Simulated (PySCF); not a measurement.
Isomers of C6H5F, mass 96.038 u with the commonest isotopes. Method used: PySCF, PBE0-D3(BJ)/def2-SVP geometry optimisation, gas phase. One conformer each, none proved a minimum here; rigid rotors.

Problem. Order these by rotational constant B, largest first.
A. `FC1=C[C@@H]2C=C[C@H]12`
B. `CC#CC1=C(F)C1`
C. `c1ccccc1F`

Solution. C (2571 MHz), A (2476 MHz), B (1081 MHz).

Problem. Order these by rotational constant C, smallest first.
A. `CC#CC1=C(F)C1`
B. `Fc1ccccc1`
C. `FC1=C[C@@H]2C=C[C@H]12`

Solution. A (974.0 MHz), B (1770 MHz), C (2035 MHz).

Problem. Order these by out-of-plane moment Σ m c² = (Ia + Ib − Ic)/2, largest first.
A. `FC1=C[C@@H]2C=C[C@H]12`
B. `CC#CC1=C(F)C1`
C. `Fc1ccccc1`

Solution. A (19.13 u·Å²), B (3.31 u·Å²), C (0.00 u·Å²).

```csv
SMILES,point group,Ia (u·Å²),Ib (u·Å²),Ic (u·Å²),κ,μa (D),μb (D),μc (D)
Fc1ccccc1,C2v,88.92,196.55,285.46,-0.59,1.35,0.00,0.00
CC#CC1=C(F)C1,–,57.80,467.70,518.88,-0.97,1.74,0.44,0.01
FC1=C[C@@H]2C=C[C@H]12,C1,82.41,204.13,248.29,-0.79,1.23,0.28,0.24
```

Run times: 3 timed runs behind this (PBE0-D3(BJ)/def2-SVP geometry optimisation; inputs of 12 atoms) took 25 to 65 s of wall time each, on one thread of Arm Neoverse V1 or Arm Neoverse V2 (where recorded). Some hosts were shared with other jobs.
